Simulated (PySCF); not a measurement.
Spectrum to structure. The calculation used PySCF 2.14.0, density-fitted response routines, TDDFT B3LYP/def2-SVPD, vertical, gas phase, core orbitals frozen in the response. Geometries: PBE0-D3(BJ)/def2-SVP, one conformer each.

```csv
state,E (eV),f,"main configurations (H = HOMO, L = LUMO)"
S1,6.43,0.018,H→L (96%)
S2,6.88,0.011,H→L+1 (97%)
S3,7.21,0.0041,H-1→L (94%)
S4,7.32,0.0022,"H→L+2 (82%), H→L+3 (11%)"
S5,7.36,0.0059,"H-2→L (59%), H→L+3 (18%), H→L+2 (13%)"
S6,7.42,0.0045,"H→L+3 (67%), H-2→L (25%)"
```

Problem. Which structure fits? All have the formula C4H7ClO.
A. `C(CCl)CC=O`
B. `Cl[C@@H]1CCOC1`
C. `ClC[C@H]1CCO1`
D. `CO/C(C)=C/Cl`
E. `CO/C(C)=C\Cl`

Solution. C. Its S1 lies at 6.43 eV; the nearest of the others has S1 at 6.71 eV. S1 is HOMO→LUMO (96%). Löwdin shares by element: HOMO oxygen 53%, carbon 24% or more (atoms not listed hold the other 23%); LUMO chlorine 44%, carbon 24% or more, oxygen 9% (atoms not listed hold the other 23%). At the same level the other candidates give, for their lowest levels:
- `O=CCCCCl`: 4.35 eV (f 0.000); 6.24 eV (f 0.000); 6.35 eV (f 0.002); 6.86 eV (f 0.017); 6.96 eV (f 0.003); T1 3.76 eV; HOMO -7.48, LUMO -1.24 eV
- `Cl[C@@H]1CCOC1`: 6.71 eV (f 0.007); 6.99 eV (f 0.000); 7.02 eV (f 0.005); 7.14 eV (f 0.002); 7.55 eV (f 0.026); HOMO -7.59, LUMO 0.08 eV
- `CO/C(C)=C/Cl`: 5.64 eV (f 0.005); 5.80 eV (f 0.000); 6.27 eV (f 0.006); 6.35 eV (f 0.300); 6.77 eV (f 0.001); HOMO -6.27, LUMO 0.26 eV
- `CO/C(C)=C\Cl`: 5.60 eV (f 0.000); 5.71 eV (f 0.001); 6.26 eV (f 0.188); 6.30 eV (f 0.078); 6.75 eV (f 0.001); HOMO -6.21, LUMO 0.30 eV

The values belong to the conformer `[Cl:1][CH2:2][C@H:3]1[CH2:4][CH2:5][O:6]1`: Cl1–C2–C3–C4 71°.
Triplets come from the Tamm–Dancoff approximation.

Time and hardware: 5 timed runs behind this (TDDFT B3LYP/def2-SVPD; inputs of 13 atoms) took 22 s to 2.2 min of wall time each (median 28 s), on one thread of various Arm Neoverse and Intel Xeon processors (where recorded). Some hosts were shared with other jobs, which can slow a run.
